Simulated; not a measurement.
The input, for the program:

```yaml
crystal:
  periodic: [false, false, false]
  atoms:
    - {symbol: Al, position_ang: [0.000000, -0.119188, 1.722270]}
    - {symbol: Se, position_ang: [0.000000, 0.023721, -0.619315]}
    - {symbol: H, position_ang: [0.000000, 1.332277, 2.412440]}
basis:
  gaussian: {orbitals: cc-pVDZ}
total_charge: 1
magnetization: {spin_polarized: false, initial_magnetization: 1}
correlation: {method: ccsdt_q, electrons: outside_noble_gas}
```

```sh
$ dft run in.yaml --threads 1 --pin off --events-out ev --progress --plain --max-ram 2816MiB --backend cpu
```

Log:

```
956 factors; integrals over basis functions are off by at most 1.6e-7 eV
mean field evaluation 1: about -71890.4995 eV, gradient 1.9e1 eV
mean field evaluation 2: about -71890.5034 eV, gradient 1.9e1 eV
mean field evaluation 4: about -71892.8202 eV, gradient 2.5e0 eV
mean field evaluation 8: about -71892.9421 eV, gradient 1.4e-1 eV
mean field evaluation 16: about -71892.9194 eV, gradient 1.2e0 eV
mean field evaluation 32: about -71892.7770 eV, gradient 3.3e0 eV
mean field evaluation 64: about -71892.8793 eV, gradient 1.1e-2 eV
mean field evaluation 96: about -71890.2036 eV, gradient 7.6e-1 eV
mean field evaluation 128: about -71890.2303 eV, gradient 1.8e-2 eV
mean field evaluation 160: about -71890.6287 eV, gradient 3.4e-2 eV
...
mean field -71892.94265189 eV, -2642.0169116701 hartree, gradient 3.6e-6 eV, S^2 0.750000; 11 other end points of the search recorded, 0 dependent functions left out
...
determinant -71892.94265189 eV, -2642.0169116701 hartree, with singles and doubles -71897.48211980 eV, -2642.1837340391 hartree
determinant -71892.87926067 eV, -2642.0145820858 hartree, with singles and doubles -71897.45422305 eV, -2642.1827088522 hartree
determinant -71890.62867850 eV, -2641.9318747167 hartree, with singles and doubles -71895.47472285 eV, -2642.1099635618 hartree
determinant -71890.23033411 eV, -2641.9172358302 hartree, with singles and doubles -71894.53305640 eV, -2642.0753579578 hartree
determinant -71890.22174956 eV, -2641.9169203539 hartree, with singles and doubles -71894.74554500 eV, -2642.0831667698 hartree
determinant -71892.94265189 eV, -2642.0169116701 hartree, with singles and doubles -71897.48431354 eV, -2642.1838146574 hartree
determinant -71892.87926067 eV, -2642.0145820858 hartree, with singles and doubles -71897.45900863 eV, -2642.1828847192 hartree
unrestricted determinant -71893.07758589 eV, -2642.0218704031 hartree, S^2 1.2529
19 core orbitals not correlated: weight in the atoms' cores, before any rotation towards them, 1.000 or more for the frozen orbitals, at most 0.000 for the correlated occupied ones
reference -71892.94265189 eV, -2642.0169116701 hartree; 5, 4 occupied and 26, 27 virtual orbitals, 956 factors
second order -3.73619208 eV of doubles, -0.06058373 eV of singles
...
cycle  16  -4.73353472 eV  change   -7.1e-6 eV  update   3.6e-5
cycle  17  -4.73353481 eV  change   -9.0e-8 eV  update   2.3e-5
cycle  18  -4.73352427 eV  change    1.1e-5 eV  update   1.3e-5
cycle  19  -4.73352083 eV  change    3.4e-6 eV  update   8.6e-6
cycle  20  -4.73352345 eV  change   -2.6e-6 eV  update   6.1e-6
cycle  21  -4.73352666 eV  change   -3.2e-6 eV  update   4.4e-6
cycle  22  -4.73352898 eV  change   -2.3e-6 eV  update   3.0e-6
cycle  23  -4.73353070 eV  change   -1.7e-6 eV  update   2.2e-6
cycle  24  -4.73353079 eV  change   -9.3e-8 eV  update   1.4e-6
cycle  25  -4.73353120 eV  change   -4.0e-7 eV  update   9.5e-7
perturbative correction -0.01092482 eV, -0.0004014797 hartree
Total energy: -71897.68710790 eV, -2642.1912672128 hartree
```

Ran on 1 thread of AMD EPYC 7R13, shared host: 28 s wall, 0.33 GiB peak host memory.
